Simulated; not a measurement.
The input, for the program:

```yaml
crystal:
  periodic: [false, false, false]
  atoms:
    - {symbol: C, position_ang: [0.000000, 0.000000, 1.634303]}
    - {symbol: Ga, position_ang: [0.000000, 0.000000, -0.344779]}
    - {symbol: H, position_ang: [0.000000, 0.933392, 2.187576]}
    - {symbol: H, position_ang: [0.000000, -0.933392, 2.187576]}
basis:
  gaussian: {orbitals: cc-pVTZ}
magnetization: {spin_polarized: false, initial_magnetization: 5}
correlation: {method: ccsdt_q, electrons: outside_noble_gas}
```

```sh
$ dft run in.yaml --threads 2 --pin off --events-out ev --progress --plain --max-ram 24576MiB --backend cuda --devices 0, --max-vram 18GiB
```

The program prints:

```
1232 factors; integrals over basis functions are off by at most 2.3e-7 eV
mean field evaluation 1: about -53387.4945 eV, gradient 1.4e1 eV
mean field evaluation 2: about -53387.4971 eV, gradient 1.4e1 eV
mean field evaluation 4: about -53389.2616 eV, gradient 2.3e0 eV
mean field evaluation 8: about -53389.3118 eV, gradient 2.0e-1 eV
mean field evaluation 16: about -53389.0925 eV, gradient 6.6e0 eV
mean field evaluation 32: about -53386.5856 eV, gradient 5.4e-3 eV
mean field evaluation 64: about -53386.4017 eV, gradient 2.5e0 eV
mean field -53389.31230314 eV, -1962.0210385648 hartree, gradient 1.0e-6 eV, S^2 8.750000; 2 other end points of the search recorded, 0 dependent functions left out
determinant -53389.31230314 eV, -1962.0210385648 hartree, with singles and doubles -53393.82090408 eV, -1962.1867265933 hartree
determinant -53386.58555505 eV, -1961.9208324207 hartree, with singles and doubles -53391.25813641 eV, -1962.0925466187 hartree
determinant -53386.03565965 eV, -1961.9006241375 hartree, with singles and doubles -53390.70445073 eV, -1962.0721990449 hartree
15 core orbitals not correlated: weight in the atoms' cores, before any rotation towards them, 0.967 or more for the frozen orbitals, at most 0.029 for the correlated occupied ones
reference -53389.31230314 eV, -1962.0210385648 hartree; 7, 2 occupied and 79, 84 virtual orbitals, 1232 factors
second order -3.75328856 eV of doubles, -0.07098167 eV of singles
cycle   1  -4.28522061 eV  change   -4.6e-1 eV  update   5.5e-2
cycle   2  -4.59392642 eV  change   -3.1e-1 eV  update   2.4e-2
cycle   3  -4.60438761 eV  change   -1.0e-2 eV  update   8.7e-3
cycle   4  -4.59945893 eV  change    4.9e-3 eV  update   4.6e-3
cycle   5  -4.60350400 eV  change   -4.0e-3 eV  update   1.5e-3
cycle   6  -4.60381552 eV  change   -3.1e-4 eV  update   7.1e-4
cycle   7  -4.60363442 eV  change    1.8e-4 eV  update   3.8e-4
cycle   8  -4.60395130 eV  change   -3.2e-4 eV  update   2.4e-4
cycle   9  -4.60385069 eV  change    1.0e-4 eV  update   1.2e-4
cycle  10  -4.60375239 eV  change    9.8e-5 eV  update   5.0e-5
cycle  11  -4.60379511 eV  change   -4.3e-5 eV  update   2.2e-5
cycle  12  -4.60381212 eV  change   -1.7e-5 eV  update   1.2e-5
cycle  13  -4.60382134 eV  change   -9.2e-6 eV  update   4.4e-6
cycle  14  -4.60382026 eV  change    1.1e-6 eV  update   2.1e-6
cycle  15  -4.60381779 eV  change    2.5e-6 eV  update   8.5e-7
cycle  16  -4.60381763 eV  change    1.6e-7 eV  update   3.7e-7
perturbative correction -0.00301818 eV, -0.0001109162 hartree
Total energy: -53393.91913895 eV, -1962.1903366582 hartree
```

Ran on 2 threads of AMD EPYC 7R13 with a shared H100 80 GB, shared host: 35 s wall, 0.93 GiB peak host memory.
